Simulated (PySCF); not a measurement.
PySCF input:

```python
from pyscf import gto, scf, mp, cc as ccmod

mol = gto.M(
    atom='''
    S     0.00000000    0.00000000    0.00000000
    ''',
    basis='cc-pvdz',
    charge=0,
    spin=2,
    symmetry='D2h',
    verbose=4,
)

mf = scf.UHF(mol)
mf.conv_tol = 1e-10
mf.max_cycle = 100
mf.kernel()
mp2 = mp.MP2(mf, frozen=5).run()
cc = ccmod.CCSD(mf, frozen=5)
cc.max_cycle = 100
cc.kernel()
et = cc.ccsd_t()
print(f'E(CCSD(T)) = {cc.e_tot + et:.9f}')
```

Problem. Predict the final energy.

Solution. -397.60055 Eh (CCSD(T)/cc-pVDZ).
